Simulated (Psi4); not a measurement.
**SiNH4O (SMILES N[SiH]O) at UMP2/6-311+G(d,p)**

What is the vertical doublet–quartet gap of SiNH4O at UMP2/6-311+G**? 

The results are computed with Psi4 1.11.

## Step 1: The molecule

SiNH4O has 7 atoms, charge 0, and is taken as a doublet. As SMILES, `N[SiH]O`. The shape is that of a PBE0-D4/def2-TZVP optimisation. This is one conformer, not always the lowest.

Bond lengths: N1–Si2 1.723 Å, Si2–O3 1.649 Å, N1–H4 1.008 Å, N1–H5 1.009 Å, Si2–H6 1.500 Å, O3–H7 0.961 Å. Angles: N1–Si2–O3 109.4°, N1–Si2–H6 104.3°, O3–Si2–H6 112.7°, Si2–N1–H4 120.5°, Si2–N1–H5 118.7°, Si2–O3–H7 115.8°, H4–N1–H5 110.8°.

## Step 2: A single-point energy at UMP2/6-311+G(d,p)

The input, job.in:

```
memory 2200 MB

molecule molecule1 {
  0 2
  N
  Si 1 r2
  O 2 r3 1 a3
  H 1 r4 2 a4 3 d4
  H 1 r5 4 a5 2 d5
  H 2 r6 3 a6 1 d6
  H 3 r7 2 a7 6 d7

  r2 = 1.722728
  r3 = 1.649459
  a3 = 109.41018
  r4 = 1.008413
  a4 = 120.53013
  d4 = -64.39333
  r5 = 1.008827
  a5 = 110.77865
  d5 = 145.09283
  r6 = 1.500098
  a6 = 112.71261
  d6 = 115.50188
  r7 = 0.961323
  a7 = 115.83471
  d7 = 79.12854
  symmetry c1
}

set {
  basis 6-311+G**
  reference uhf
  puream true
  e_convergence 1e-09
  d_convergence 1e-08
  scf_type pk
  num_frozen_docc 7
  mp2_type conv
  maxiter 100
}

E = energy('mp2')
```

The run is started by

```
$ psi4 job.in job.out -n 1
```

job.out:

```text
Psi4 1.11 release

   => Loading Basis Set <=

    Name: 6-311+G**
    Role: ORBITAL
    Keyword: BASIS

         ---------------------------------------------------------
                                   SCF
                              UHF Reference
                        1 Threads,   2098 MiB Core
         ---------------------------------------------------------

  ==> Geometry <==

    Molecular point group: c1
    Full point group: C1

    Geometry (in Angstrom), charge = 0, multiplicity = 2:

       Center              X                  Y                   Z               Mass
    ------------   -----------------  -----------------  -----------------  -----------------
         N            0.022394957590     0.417944184096    -1.409376185084    14.003074004430
         SI           0.022394957590     0.417944184096     0.313351814916    27.976926534650
         O            0.022394957590    -1.137765548092     0.861514401979    15.994914619570
         H            0.805690913968     0.042539518943    -1.921641312408     1.007825032230
         H           -0.376667159554     1.207737889712    -1.893842123163     1.007825032230
         H           -1.226556025837     1.162217185880     0.682774539472     1.007825032230
         H           -0.490732779287    -1.764400228686     0.343662286937     1.007825032230

  Running in c1 symmetry.

  Rotational constants: A =      0.80838  B =      0.24625  C =      0.19927 [cm^-1]
  Rotational constants: A =  24234.56696  B =   7382.40388  C =   5974.09057 [MHz]
  Nuclear repulsion =  111.033663723902166

  Charge       = 0
  Multiplicity = 2
  Electrons    = 33
  Nalpha       = 17
  Nbeta        = 16

  ==> Algorithm <==

  SCF Algorithm Type is PK.
  DIIS enabled.
  MOM disabled.
  Fractional occupation disabled.
  Guess Type is SAD.
  Energy threshold   = 1.00e-09
  Density threshold  = 1.00e-08
  Integral threshold = 1.00e-12

  ==> Primary Basis <==

  Basis Set: 6-311+G**
    Blend: 6-311+G**
    Number of shells: 50
    Number of basis functions: 98
    Number of Cartesian functions: 101
    Spherical Harmonics?: true
    Max angular momentum: 2

  ==> Integral Setup <==

  Using in-core PK algorithm.
   Calculation information:
      Number of atoms:                   7
      Number of AO shells:              50
      Number of primitives:             87
      Number of atomic orbitals:       101
      Number of basis functions:        98

      Integral cutoff                 1.00e-12
      Number of threads:                 1

  Performing in-core PK
  Using 23537052 doubles for integral storage.
  We computed 754374 shell quartets total.
  Whereas there are 813450 unique shell quartets.

  ==> DiskJK: Disk-Based J/K Matrices <==

    J tasked:                  Yes
    K tasked:                  Yes
    wK tasked:                  No
    Memory [MiB]:             1573
    Schwarz Cutoff:          1E-12

  Minimum eigenvalue in the overlap matrix is 1.7258310190E-03.
  Reciprocal condition number of the overlap matrix is 2.3361924737E-04.
    Using symmetric orthogonalization.

  ==> Pre-Iterations <==

  SCF Guess: Superposition of Atomic Densities via on-the-fly atomic UHF (no occupation information).

   -------------------------
    Irrep   Nso     Nmo
   -------------------------
     A         98      98
   -------------------------
    Total      98      98
   -------------------------

  ==> Iterations <==

                        Total Energy        Delta E     RMS |[F,P]|

   @UHF iter SAD:  -419.76192201265673   -4.19762e+02   0.00000e+00
   @UHF iter   1:  -420.47725772182878   -7.15336e-01   6.54709e-03 ADIIS/DIIS
   @UHF iter   2:  -420.59373536568512   -1.16478e-01   3.99561e-03 ADIIS/DIIS
   @UHF iter   3:  -420.64930567702913   -5.55703e-02   4.76926e-04 ADIIS/DIIS
   @UHF iter   4:  -420.65101949990191   -1.71382e-03   1.39874e-04 ADIIS/DIIS
   @UHF iter   5:  -420.65118547043852   -1.65971e-04   5.18474e-05 DIIS
   @UHF iter   6:  -420.65121145913781   -2.59887e-05   2.03428e-05 DIIS
   @UHF iter   7:  -420.65121846725935   -7.00812e-06   7.35676e-06 DIIS
   @UHF iter   8:  -420.65121973447560   -1.26722e-06   2.37321e-06 DIIS
   @UHF iter   9:  -420.65121985542271   -1.20947e-07   8.55649e-07 DIIS
   @UHF iter  10:  -420.65121986971019   -1.42875e-08   3.28519e-07 DIIS
   @UHF iter  11:  -420.65121987190741   -2.19723e-09   1.07799e-07 DIIS
   @UHF iter  12:  -420.65121987215264   -2.45223e-10   4.13354e-08 DIIS
   @UHF iter  13:  -420.65121987219197   -3.93356e-11   1.47756e-08 DIIS
   @UHF iter  14:  -420.65121987219680   -4.83169e-12   7.00464e-09 DIIS
  Energy and wave function converged.

  ==> Post-Iterations <==

   @Spin Contamination Metric:   3.826797171E-03
   @S^2 Expected:                7.500000000E-01
   @S^2 Observed:                7.538267972E-01
   @S   Expected:                5.000000000E-01
   @S   Observed:                5.000000000E-01

    Orbital Energies [Eh]
    ---------------------

    Alpha Occupied:

       1A    -68.810156     2A    -20.555143     3A    -15.549869
       4A     -6.152996     5A     -4.265126     6A     -4.257686
       7A     -4.256573     8A     -1.343522     9A     -1.152001
      10A     -0.753543    11A     -0.675471    12A     -0.660722
      13A     -0.558544    14A     -0.544983    15A     -0.496485
      16A     -0.455699    17A     -0.315204

    Alpha Virtual:

      18A      0.058077    19A      0.067289    20A      0.077531
      21A      0.084155    22A      0.155134    23A      0.162293
      24A      0.184122    25A      0.197037    26A      0.213744
      27A      0.245354    28A      0.253298    29A      0.258847
      30A      0.270784    31A      0.302808    32A      0.317212
      33A      0.324710    34A      0.347760    35A      0.375446
      36A      0.411685    37A      0.461811    38A      0.478529
      39A      0.542807    40A      0.627973    41A      0.685982
      42A      0.730304    43A      0.737113    44A      0.836507
      45A      0.909071    46A      0.924137    47A      0.943310
      48A      1.038381    49A      1.063025    50A      1.139363
      51A      1.181160    52A      1.292409    53A      1.308748
      54A      1.328276    55A      1.352658    56A      1.428708
      57A      1.435261    58A      1.509841    59A      1.513558
      60A      1.630668    61A      1.682657    62A      1.703833
      63A      1.774738    64A      1.824473    65A      1.886167
      66A      1.955211    67A      2.076645    68A      2.242638
      69A      2.288837    70A      2.305422    71A      2.364932
      72A      2.737368    73A      2.757412    74A      2.782983
      75A      2.818801    76A      2.917731    77A      2.959450
      78A      3.090585    79A      3.260663    80A      3.301513
      81A      3.402658    82A      3.489002    83A      3.504644
      84A      3.720999    85A      4.243361    86A      4.326211
      87A      4.738237    88A      5.203504    89A      5.543026
      90A      5.596783    91A      6.049302    92A      6.254879
      93A     12.205837    94A     12.318825    95A     12.362291
      96A     36.981221    97A     51.591448    98A    144.009249

    Beta Occupied:

       1A    -68.804006     2A    -20.552904     3A    -15.545811
       4A     -6.143986     5A     -4.254135     6A     -4.253312
       7A     -4.244813     8A     -1.336921     9A     -1.139897
      10A     -0.729056    11A     -0.670141    12A     -0.651566
      13A     -0.548960    14A     -0.533367    15A     -0.475270
      16A     -0.422268

    Beta Virtual:

      17A      0.045394    18A      0.066559    19A      0.070973
      20A      0.079208    21A      0.114948    22A      0.160186
      23A      0.171401    24A      0.195464    25A      0.218811
      26A      0.223618    27A      0.255953    28A      0.257259
      29A      0.264311    30A      0.281012    31A      0.308437
      32A      0.318714    33A      0.332962    34A      0.352683
      35A      0.398452    36A      0.419851    37A      0.473268
      38A      0.499783    39A      0.553530    40A      0.650637
      41A      0.696499    42A      0.744025    43A      0.749366
      44A      0.860817    45A      0.917958    46A      0.933287
      47A      0.993256    48A      1.049930    49A      1.071072
      50A      1.151719    51A      1.189098    52A      1.296963
      53A      1.311848    54A      1.338094    55A      1.357378
      56A      1.442061    57A      1.461305    58A      1.521768
      59A      1.526580    60A      1.635375    61A      1.686233
      62A      1.712099    63A      1.786054    64A      1.833186
      65A      1.886661    66A      1.959511    67A      2.078500
      68A      2.244702    69A      2.297236    70A      2.315711
      71A      2.368074    72A      2.743180    73A      2.760669
      74A      2.789523    75A      2.821703    76A      2.920069
      77A      2.969881    78A      3.093729    79A      3.263644
      80A      3.305017    81A      3.405142    82A      3.491207
      83A      3.507515    84A      3.724658    85A      4.245748
      86A      4.338047    87A      4.741660    88A      5.205964
      89A      5.544972    90A      5.598757    91A      6.051959
      92A      6.266666    93A     12.221360    94A     12.321875
      95A     12.364838    96A     36.983821    97A     51.593360
      98A    144.014416

    Final Occupation by Irrep:
              A
    DOCC [    16 ]
    SOCC [     1 ]
    NA   [    17 ]
    NB   [    16 ]

  @UHF Final Energy:  -420.65121987219680

   => Energetics <=

    Nuclear Repulsion Energy =            111.0336637239021655
    One-Electron Energy =                -802.2596347032241511
    Two-Electron Energy =                 270.5747511071252234
    Total Energy =                       -420.6512198721968048

  UHF NO Occupations:
  HONO-2 :   15  A 1.9995948
  HONO-1 :   16  A 1.9986946
  HONO-0 :   17  A 1.0000000
  LUNO+0 :   18  A 0.0013054
  LUNO+1 :   19  A 0.0004052
  LUNO+2 :   20  A 0.0000884
  LUNO+3 :   21  A 0.0000355

Computation Completed

Properties will be evaluated at   0.000000,   0.000000,   0.000000 [a0]

Properties computed using the SCF density matrix

 Multipole Moments:

 ------------------------------------------------------------------------------------
     Multipole            Electronic (a.u.)      Nuclear  (a.u.)        Total (a.u.)
 ------------------------------------------------------------------------------------

 L = 1.  Multiply by 2.5417464519 to convert [e a0] to [Debye]
 Dipole X            :          1.1467100           -1.2071784           -0.0604684
 Dipole Y            :         -0.3859345            0.6099995            0.2240650
 Dipole Z            :          1.7340351           -2.5995815           -0.8655463
 Magnitude           :                                                    0.8961206

 ------------------------------------------------------------------------------------

	total time  =          2 seconds =       0.03 minutes
 MINTS: Wrapper to libmints.

   Calculation information:
      Number of threads:                 1
      Number of atoms:                   7
      Number of AO shells:              50
      Number of SO shells:              50
      Number of primitives:             87
      Number of atomic orbitals:       101
      Number of basis functions:        98

      Number of irreps:                  1
      Integral cutoff                 1.00e-12
      Number of functions per irrep: [  98 ]

 OEINTS: Overlap, kinetic, potential, dipole, and quadrupole integrals
         stored in file 35.

      Computing two-electron integrals...done
      Computed 8954621 non-zero two-electron integrals.
        Stored in file 33.

  Module OCC Options:
  ----------------------------------------------------------------------------
  ACTIVE                        => (empty)
  BASIS_RELATIVISTIC            => (empty)
  BENCH                         => (empty)
  CACHELEVEL                    => (empty)
  CCL_ENERGY                    => (empty)
  CC_MAXITER                    => (empty)
  CC_TYPE                       => (empty)
  CEPA_OS_SCALE                 => (empty)
  CEPA_SOS_SCALE                => (empty)
  CEPA_SS_SCALE                 => (empty)
  CEPA_TYPE                     => (empty)
  CI_TYPE                       => (empty)
  CUBEPROP_BASIS_FUNCTIONS      => (empty)
  CUBEPROP_FILEPATH             => (empty)
  CUBEPROP_ISOCONTOUR_THRESHOLD => (empty)
  CUBEPROP_ORBITALS             => (empty)
  CUBEPROP_TASKS                => (empty)
  CUBIC_BASIS_TOLERANCE         => (empty)
  CUBIC_BLOCK_MAX_POINTS        => (empty)
  CUBIC_GRID_OVERAGE            => (empty)
  CUBIC_GRID_SPACING            => (empty)
  CUTOFF                        => (empty)
  DDX                           => (empty)
  DEBUG                         => (empty)
  DERTYPE                       => (empty)
  DF_BASIS_CC                   => (empty)
  DIE_IF_NOT_CONVERGED          => (empty)
  DIIS_MAX_VECS                 => (empty)
  DIIS_MIN_VECS                 => (empty)
  DKH_ORDER                     => (empty)
  DOCC                          => (empty)
  DO_DIIS                       => (empty)
  DO_LEVEL_SHIFT                => (empty)
  DO_SCS                        => (empty)
  DO_SOS                        => (empty)
  E3_SCALE                      => (empty)
  EA_POLES                      => (empty)
  EKT_EA                        => (empty)
  EKT_IP                        => (empty)
  EP_EA_POLES                   => (empty)
  EP_IP_POLES                   => (empty)
  EP_MAXITER                    => (empty)
  EXTERNAL_POTENTIAL_SYMMETRY   => (empty)
  E_CONVERGENCE                 => 1e-09           !
  FREEZE_CORE                   => (empty)
  FREEZE_CORE_POLICY            => (empty)
  FROZEN_DOCC                   => (empty)
  FROZEN_UOCC                   => (empty)
  INTEGRAL_PACKAGE              => (empty)
  IP_POLES                      => (empty)
  LEVEL_SHIFT                   => (empty)
  LITERAL_CFOUR                 => (empty)
  LS_THC_BASIS_TOLERANCE        => (empty)
  LS_THC_DF                     => (empty)
  LS_THC_PRUNING_SCHEME         => (empty)
  LS_THC_RADIAL_POINTS          => (empty)
  LS_THC_SPHERICAL_POINTS       => (empty)
  LS_THC_S_EPSILON              => (empty)
  LS_THC_WEIGHTS_TOLERANCE      => (empty)
  MAT_NUM_COLUMN_PRINT          => (empty)
  MAX_MOGRAD_CONVERGENCE        => (empty)
  MAX_RADIAL_MOMENT             => (empty)
  MBIS_D_CONVERGENCE            => (empty)
  MBIS_MAXITER                  => (empty)
  MBIS_PRUNING_SCHEME           => (empty)
  MBIS_RADIAL_POINTS            => (empty)
  MBIS_SPHERICAL_POINTS         => (empty)
  MOGRAD_DAMPING                => (empty)
  MOLDEN_WITH_VIRTUAL           => (empty)
  MO_MAXITER                    => (empty)
  MO_READ                       => (empty)
  MO_STEP_MAX                   => (empty)
  MO_WRITE                      => (empty)
  MP2_OS_SCALE                  => (empty)
  MP2_SOS_SCALE                 => (empty)
  MP2_SOS_SCALE2                => (empty)
  MP2_SS_SCALE                  => (empty)
  MP2_TYPE                      => CONV            !
  MP_TYPE                       => (empty)
  NAT_ORBS                      => (empty)
  NUM_FROZEN_DOCC               => 7               !
  NUM_FROZEN_UOCC               => (empty)
  NUM_GPUS                      => (empty)
  OCC_ORBS_PRINT                => (empty)
  OEPROP                        => (empty)
  OPT_METHOD                    => (empty)
  ORBITAL_OPTIMIZER_PACKAGE     => (empty)
  ORB_OPT                       => FALSE           !
  ORB_RESP_SOLVER               => (empty)
  ORTH_TYPE                     => (empty)
  OS_SCALE                      => (empty)
  PARENT_SYMMETRY               => (empty)
  PCG_BETA_TYPE                 => (empty)
  PCG_CONVERGENCE               => (empty)
  PCG_MAXITER                   => (empty)
  PCM                           => (empty)
  PE                            => (empty)
  PRINT                         => (empty)
  PRINT_NOONS                   => (empty)
  PROPERTIES                    => (empty)
  PROPERTIES_ORIGIN             => (empty)
  PUREAM                        => TRUE            !
  QC_MODULE                     => (empty)
  RAS1                          => (empty)
  RAS2                          => (empty)
  RAS3                          => (empty)
  RAS4                          => (empty)
  RELATIVISTIC                  => (empty)
  RELAXED                       => (empty)
  REMP_A                        => (empty)
  RESTRICTED_DOCC               => (empty)
  RESTRICTED_UOCC               => (empty)
  RMS_MOGRAD_CONVERGENCE        => (empty)
  R_CONVERGENCE                 => (empty)
  SCF_TYPE                      => PK              !
  SCREENING                     => (empty)
  SCS_TYPE                      => (empty)
  SOCC                          => (empty)
  SOS_TYPE                      => (empty)
  SPIN_SCALE_TYPE               => NONE            !
  SS_SCALE                      => (empty)
  SYMMETRIZE                    => (empty)
  TPDM_ABCD_TYPE                => (empty)
  WFN                           => (empty)
  WFN_TYPE                      => OMP2            !
  WRITER_FILE_LABEL             => (empty)
  ZORA_BASIS_TOLERANCE          => (empty)
  ZORA_NR_DEBUG                 => (empty)
  ZORA_PRUNING_SCHEME           => (empty)
  ZORA_RADIAL_POINTS            => (empty)
  ZORA_SPHERICAL_POINTS         => (empty)

 ==============================================================================
 ==============================================================================
 ==============================================================================

                             MP2

 ==============================================================================
 ==============================================================================
 ==============================================================================

	MO spaces per irreps...

	IRREP   FC   AOCC  BOCC  AVIR    BVIR  FV
	==========================================
	   A     7    10     9    81     82     0
	==========================================

	Computing MP2 energy using SCF MOs (Canonical MP2)...
	==============================================================================
	Nuclear Repulsion Energy (a.u.)    :   111.03366372390217
	SCF Energy (a.u.)                  :  -420.65121987219680
	REF Energy (a.u.)                  :  -420.65121987219680
	Alpha-Alpha Contribution (a.u.)    :    -0.06121269793763
	Alpha-Beta Contribution (a.u.)     :    -0.35582453461336
	Beta-Beta Contribution (a.u.)      :    -0.05722599834091
	Scaled_SS Correlation Energy (a.u.):    -0.03947956542618
	Scaled_OS Correlation Energy (a.u.):    -0.42698944153603
	SCS-MP2 Total Energy (a.u.)        :  -421.11768887915900
	SOS-MP2 Total Energy (a.u.)        :  -421.07820931373283
	SCSN-MP2 Total Energy (a.u.)       :  -420.85967197764705
	SCS-MP2-VDW Total Energy (a.u.)    :  -421.16589462464117
	SOS-PI-MP2 Total Energy (a.u.)     :  -421.14937422065549
	MP2 Correlation Energy (a.u.)      :    -0.47426323089190
	MP2 Total Energy (a.u.)            :  -421.12548310308870
	==============================================================================

	total time  =          2 seconds =       0.03 minutes

    Psi4 run time: 0:00:04.75
```

Run time: 5.7 s. Hardware: 1 thread of Intel Xeon 6975P-C (Granite Rapids), shared host; peak memory 0.57 GiB.

(Continued in part 2 of 2.)
